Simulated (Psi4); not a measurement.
# SO2 (sulfur dioxide): wB97M-V/cc-pVTZ (sweep point 6)

What is the energy change on altering one bond length of SO2 (sulfur dioxide) at wB97M-V/cc-pVTZ (sweep point 6)? 

The calculation is run with Psi4 1.11.

### 1 Starting point

The species is SO2 (3 atoms), meant as a singlet with charge 0. As SMILES, `O=S=O`. The coordinates come from a GFN2-xTB relaxation.

Bond lengths: O1–S2 1.434 Å, S2–O3 1.434 Å. Angles: O1–S2–O3 116.4°.

### 2 The energy at wB97M-V/cc-pVTZ (sweep point 6)

The input, calc.py:

```python
import psi4

psi4.set_memory(1600000000)
psi4.set_num_threads(1)
psi4.set_output_file('psi4.out', False)

geom = psi4.geometry("""
0 1
O     -0.970250     0.629650    -0.459050
S      0.280030     0.371410     0.194090
O      0.690220    -1.001060     0.264960
symmetry c1
""")

psi4.set_options({
    'basis': 'cc-pVTZ',
    'puream': True,
    'scf_type': 'pk',
    'dft_radial_points': 99,
    'dft_spherical_points': 590,
})

E = psi4.energy('wb97m-v')
print(f'wb97m-v energy: {E:.10f} Eh')
```

On the command line:

```bash
$ python calc.py
```

psi4.out:

```text
[...]
  Running in c1 symmetry.
[...]
  Nuclear repulsion =  108.356578885425023
[...]
  Multiplicity = 1
[...]
  Nalpha       = 16
  Nbeta        = 16
[...]
    Number of basis functions: 94
[...]
   @RKS iter   1:  -548.44666206483157    2.35938e-03   7.68467e-03 ADIIS/DIIS
[...]
   @RKS iter   8:  -548.63595892035516   -1.65624e-07   9.25226e-07 DIIS
[...]
    Orbital Energies [Eh]
    ---------------------
    Doubly Occupied:
       1A    -89.391381     2A    -19.384797     3A    -19.384768
       4A     -8.288478     5A     -6.198958     6A     -6.196620
       7A     -6.192575     8A     -1.276715     9A     -1.177673
      10A     -0.754895    11A     -0.605234    12A     -0.605189
      13A     -0.599641    14A     -0.470301    15A     -0.459429
      16A     -0.435186
[...]
  @RKS Final Energy:  -548.63595892035516
   => Energetics <=
    Nuclear Repulsion Energy =            108.3565788854250229
    One-Electron Energy =                -970.8566853349061603
    Two-Electron Energy =                 346.1155646806510049
    DFT Exchange-Correlation Energy =     -32.3839906713684087
    Empirical Dispersion Energy =           0.0000000000000000
    VV10 Nonlocal Energy =                  0.1325735198433495
    Total Energy =                       -548.6359589203551650
[...]
 Multipole Moments:
 ------------------------------------------------------------------------------------
     Multipole            Electronic (a.u.)      Nuclear  (a.u.)        Total (a.u.)
 ------------------------------------------------------------------------------------
 L = 1.  Multiply by 2.5417464519 to convert [e a0] to [Debye]
 Dipole X            :          0.5060456            0.0042658            0.5103114
 Dipole Y            :          0.5577935            0.0046990            0.5624925
 Dipole Z            :          0.0000000            0.0000000            0.0000000
 Magnitude           :                                                    0.7594837
[...]
```

On the terminal:

```text
wb97m-v energy: -548.6359589204 Eh
```

Run time: 40 s. Hardware: 1 thread of Intel Xeon Platinum 8375C at 2.90GHz (Ice Lake), shared host; peak memory 1.1 GiB.

### 3 The distorted shape

The input, run.py:

```python
import psi4

psi4.set_memory(1600000000)
psi4.set_num_threads(1)
psi4.core.set_output_file('o2s.out', False)

molecule = psi4.geometry("""
0 1
O     -1.298409     1.727651    -0.515747
S     -0.048129     1.469411     0.137393
O      0.690220    -1.001060     0.264960
symmetry c1
""")

psi4.set_options({
    'basis': 'cc-pVTZ',
    'puream': True,
    'scf_type': 'pk',
    'dft_radial_points': 99,
    'dft_spherical_points': 590,
})

e, wfn = psi4.energy("wb97m-v", molecule=molecule, return_wfn=True)
print(f'total energy {e:.8f} hartree = {e * 27.211386:.5f} eV')
for k, v in sorted(psi4.core.scalar_variables().items()):
    print(f'{k:45s} {v:18.10f}')
```

On the command line:

```bash
$ python run.py
```

o2s.out:

```text
[...]
  Running in c1 symmetry.
[...]
  Nuclear repulsion =   83.243426766693247
[...]
  Multiplicity = 1
[...]
  Nalpha       = 16
  Nbeta        = 16
[...]
    Number of basis functions: 94
[...]
   @RKS iter   1:  -547.47100477558672    5.81915e-02   1.23524e-02 DIIS/ADIIS
[...]
   @RKS iter  20:  -548.36186015818134   -5.66525e-08   4.78025e-07 DIIS
[...]
    Orbital Energies [Eh]
    ---------------------
    Doubly Occupied:
       1A    -89.392202     2A    -19.463029     3A    -19.359364
       4A     -8.295895     5A     -6.208292     6A     -6.203684
       7A     -6.196592     8A     -1.287865     9A     -0.978366
      10A     -0.825930    11A     -0.609526    12A     -0.604147
      13A     -0.602913    14A     -0.378462    15A     -0.376710
      16A     -0.370203
[...]
  @RKS Final Energy:  -548.36186015818134
   => Energetics <=
    Nuclear Repulsion Energy =             83.2434267666932470
    One-Electron Energy =                -920.7446153949681502
    Two-Electron Energy =                 321.1727614401177107
    DFT Exchange-Correlation Energy =     -32.1679833140001108
    Empirical Dispersion Energy =           0.0000000000000000
    VV10 Nonlocal Energy =                  0.1345503439760522
    Total Energy =                       -548.3618601581813436
[...]
 Multipole Moments:
 ------------------------------------------------------------------------------------
     Multipole            Electronic (a.u.)      Nuclear  (a.u.)        Total (a.u.)
 ------------------------------------------------------------------------------------
 L = 1.  Multiply by 2.5417464519 to convert [e a0] to [Debye]
 Dipole X            :          0.0018939            0.0029426            0.0048365
 Dipole Y            :          1.4344471            0.0093295            1.4437766
 Dipole Z            :          0.0000000           -0.0000000            0.0000000
 Magnitude           :                                                    1.4437847
[...]
```

Standard output:

```text
total energy -548.36186016 hartree = -14921.68624 eV
CURRENT ENERGY                                   -548.3618601582
CURRENT REFERENCE ENERGY                         -548.3618601582
DD SOLVATION ENERGY                                 0.0000000000
DFT FUNCTIONAL TOTAL ENERGY                      -548.3618601582
DFT TOTAL ENERGY                                 -548.3618601582
DFT VV10 ENERGY                                     0.1345503440
DFT XC ENERGY                                     -32.1679833140
GRID ELECTRONS ALPHA                               16.0000003936
GRID ELECTRONS BETA                                16.0000003936
GRID ELECTRONS TOTAL                               32.0000007873
NUCLEAR REPULSION ENERGY                           83.2434267667
ONE-ELECTRON ENERGY                              -920.7446153950
PCM POLARIZATION ENERGY                             0.0000000000
PE ENERGY                                           0.0000000000
SCF ITERATION ENERGY                             -548.3618601582
SCF ITERATIONS                                     20.0000000000
SCF TOTAL ENERGY                                 -548.3618601582
TWO-ELECTRON ENERGY                               321.1727614401
XC GRID RADIAL POINTS                              99.0000000000
XC GRID SPHERICAL POINTS                          590.0000000000
XC GRID TOTAL POINTS                           166837.0000000000
```

Run time: 67 s. Hardware: 1 thread of Intel Xeon Platinum 8375C at 2.90GHz (Ice Lake), shared host; peak memory 1.1 GiB.

### 4 Summary of results

At wB97M-V/cc-pVTZ (sweep point 6):

| quantity | value |
| --- | --- |
| first shape: total energy | -548.63596 Eh |
| first shape: dipole moment | 1.93 D |
| first shape: HOMO energy | -11.84 eV |
| first shape: LUMO energy | -0.95 eV |
| first shape: HOMO–LUMO gap | 10.89 eV |
| distorted shape: total energy | -548.36186 Eh |
| distorted shape: dipole moment | 3.67 D |
| distorted shape: HOMO energy | -10.07 eV |
| distorted shape: LUMO energy | -3.37 eV |
| distorted shape: HOMO–LUMO gap | 6.70 eV |
| energy change with the S2–O3 bond stretched from 1.434 to 2.582 Å | 7.459 eV |

In words: With the S2–O3 bond stretched from 1.434 to 2.582 Å the energy rises by 7.46 eV (172 kcal/mol). The first shape isn't relaxed at this level, so the change isn't measured from a minimum. A restricted reference can't describe the breaking bond well at this length.
